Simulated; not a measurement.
Species: CHO, charge 0, multiplicity 2. SMILES: [CH]=O
Structure (B3LYP-D3(BJ)/def2-TZVP minimum search):
```
C
O 1 1.1718
H 1 1.1249 2 124.43
```
Charge 0, spin multiplicity 2.

Wanted: atomisation energy, in kcal/mol. Set-up: frozen cores in correlated levels; open shells spin-unrestricted; no dispersion term unless named; non-relativistic; six Cartesian d functions in 6-31G* and its kin unless marked 5d; spin-orbit terms left out; atomisation electronic, to ground-state atoms. CBS(X,Y): correlation extrapolated as X^-3; Hartree-Fock from the larger set. Ab initio and DFT rows: single points at B3LYP-D3(BJ) geometries.

```csv
species,coefficient,"E at B3LYP/6-31G*, Eh","E at PBE/def2-TZVPD, Eh"
[CH]=O (CHO),-1,-113.84993,-113.77605
C atom,+1,-37.84628,-37.79605
H atom,+1,-0.50027,-0.49962
O atom,+1,-75.06062,-75.01069
```

Coupled cluster is a level with limits of its own, used here on species with T1 under 0.025 (0.045 for open shells) and stable references: CCSD(T)/CBS(aug-cc-pVTZ,aug-cc-pVQZ). Value to compare with, CCSD(T)/CBS(aug-cc-pVTZ,aug-cc-pVQZ): 278.1 kcal/mol. 1 Eh = 627.5095 kcal/mol.

Work the quantity out at each level, and compare with CCSD(T)/CBS(aug-cc-pVTZ,aug-cc-pVQZ).


- B3LYP/6-31G*: the sum of coefficient times E is 0.44276 Eh, or 277.84 kcal/mol. Result: 277.8 kcal/mol. Its difference against CCSD(T)/CBS(aug-cc-pVTZ,aug-cc-pVQZ) is -0.3 kcal/mol.
- PBE/def2-TZVPD: the sum of coefficient times E is 0.46969 Eh, or 294.73 kcal/mol. Result: 294.7 kcal/mol. Its difference against CCSD(T)/CBS(aug-cc-pVTZ,aug-cc-pVQZ) is 16.6 kcal/mol.
